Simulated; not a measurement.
Input file:

```yaml
crystal:
  periodic: [false, false, false]
  atoms:
    - {symbol: C, position_ang: [0.000000, 0.000000, 0.818000]}
    - {symbol: C, position_ang: [0.000000, 0.000000, -0.401200]}
    - {symbol: Ge, position_ang: [0.000000, 0.000000, -2.301300]}
    - {symbol: H, position_ang: [0.000000, 0.000000, 1.884500]}
basis:
  gaussian: {orbitals: cc-pVDZ}
total_charge: 1
magnetization: {spin_polarized: true, initial_magnetization: 2}
correlation: {method: ccsdt_q, electrons: outside_noble_gas}
```

```sh
$ dft run in.yaml --threads 1 --pin off --events-out ev --progress --plain --max-ram 2393MiB
```

Output:

```
1099 factors; integrals over basis functions are off by at most 1.5e-7 eV
mean field evaluation 1: about -58525.6674 eV, gradient 3.7e1 eV
mean field evaluation 2: about -58525.6731 eV, gradient 3.6e1 eV
mean field evaluation 4: about -58536.0657 eV, gradient 8.9e0 eV
mean field evaluation 8: about -58537.4340 eV, gradient 2.8e-1 eV
mean field evaluation 16: about -58512.5004 eV, gradient 5.7e1 eV
mean field evaluation 32: about -58537.4388 eV, gradient 7.7e-3 eV
mean field evaluation 64: about -58537.8402 eV, gradient 9.1e-3 eV
mean field evaluation 96: about -58537.8296 eV, gradient 8.9e-1 eV
mean field evaluation 128: about -58537.7929 eV, gradient 5.9e-1 eV
mean field evaluation 160: about -58535.9014 eV, gradient 7.0e0 eV
...
mean field -58537.84010225 eV, -2151.2259453844 hartree, gradient 2.2e-6 eV, S^2 2.027965; 16 other end points of the search recorded, 0 dependent functions left out
determinant -58537.84010225 eV, -2151.2259453844 hartree, with singles and doubles -58545.49966539 eV, -2151.5074291381 hartree
determinant -58537.62262557 eV, -2151.2179532638 hartree, with singles and doubles -58545.24481023 eV, -2151.4980633838 hartree
determinant -58537.43879520 eV, -2151.2111976226 hartree, with singles and doubles -58545.58268543 eV, -2151.5104800681 hartree
determinant -58537.84010225 eV, -2151.2259453844 hartree, with singles and doubles -58545.50124811 eV, -2151.5074873021 hartree
determinant -58537.62262557 eV, -2151.2179532638 hartree, with singles and doubles -58545.24532999 eV, -2151.4980824845 hartree
determinant -58537.43879520 eV, -2151.2111976226 hartree, with singles and doubles -58545.58353963 eV, -2151.5105114594 hartree
16 core orbitals not correlated: weight in the atoms' cores, before any rotation towards them, 1.000 or more for the frozen orbitals, at most 0.000 for the correlated occupied ones
reference -58537.43879520 eV, -2151.2111976226 hartree; 7, 5 occupied and 37, 39 virtual orbitals, 1099 factors
second order -7.58120454 eV of doubles, -0.00000000 eV of singles
...
cycle  14  -8.59720959 eV  change    8.2e-5 eV  update   6.7e-5
cycle  15  -8.59720053 eV  change    9.1e-6 eV  update   4.1e-5
cycle  16  -8.59726199 eV  change   -6.1e-5 eV  update   2.4e-5
cycle  17  -8.59727489 eV  change   -1.3e-5 eV  update   1.4e-5
cycle  18  -8.59728297 eV  change   -8.1e-6 eV  update   8.2e-6
cycle  19  -8.59728954 eV  change   -6.6e-6 eV  update   4.6e-6
cycle  20  -8.59728783 eV  change    1.7e-6 eV  update   2.4e-6
cycle  21  -8.59728906 eV  change   -1.2e-6 eV  update   1.5e-6
cycle  22  -8.59729160 eV  change   -2.5e-6 eV  update   9.9e-7
cycle  23  -8.59729206 eV  change   -4.7e-7 eV  update   7.3e-7
perturbative correction -0.04517309 eV, -0.0016600803 hartree
Total energy: -58546.08126035 eV, -2151.5288023588 hartree
```

The determinant lies 0.40 eV above the lowest one of its kind in the log.

Ran on 1 thread of Arm Neoverse V1, shared host: 86 s wall, 0.78 GiB peak host memory.
